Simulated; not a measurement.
A run for the program: SC-NEVPT2 on CASSCF(8,5)/cc-pVDZ on HF, a point of a bond scan (R = 0.925 Å).

Input:
```yaml
crystal:
  periodic: [false, false, false]
  atoms:
    - {symbol: F, position_ang: [-0.00000000, -0.00000000, -0.09245145]}
    - {symbol: H, position_ang: [0.00000000, 0.00000000, 0.83206305]}
basis:
  gaussian:
    orbitals: cc-pVDZ
    pivot_positions_ang: [[-0.00000000, -0.00000000, -0.09245145], [0.00000000, 0.00000000, 0.83206305]]
magnetization: {spin_polarized: false}
correlation: {method: sc_nevpt2, electrons: outside_noble_gas, active_space: {window: {electrons: 8, orbitals: 5}}}
output: {orbitals: {seedname: ./end}}
```

The log:

```
WARN dft: RAYON_NUM_THREADS=1 ignored (pool sized by the plan → 1); use --threads N
Functional definition: HF
integrals: 0.00 GiB planned
194 factors; integrals over basis functions are off by at most 2.1e-4 eV
mean field: 0.04 GiB planned
mean field evaluation 1: about -2720.7558 eV, gradient 2.3e1 eV
mean field evaluation 2: about -2720.7557 eV, gradient 2.3e1 eV
mean field evaluation 4: about -2721.6523 eV, gradient 1.2e0 eV
mean field evaluation 8: about -2721.6575 eV, gradient 8.7e-3 eV
mean field -2721.65747166 eV, -100.0190672779 hartree, gradient 6.6e-7 eV, S^2 0.000000; 0 other end points of the search recorded, 0 dependent functions left out
reference -2721.65747166 eV, -100.0190672779 hartree; 5, 5 occupied and 14, 14 virtual orbitals, 194 factors
configuration interaction: 0.01 GiB planned
configuration interaction: 0.00 GiB planned
state -2722.33397971 eV, -100.0439284899 hartree
state -2722.33397971 eV, -100.0439284899 hartree; corrected -2726.79577260 eV, -100.2078963546 hartree
Total energy: -2726.79577260 eV, -100.2078963546 hartree
```

The calculation finished and met its thresholds.

Cost: very roughly 0.24 core-seconds.
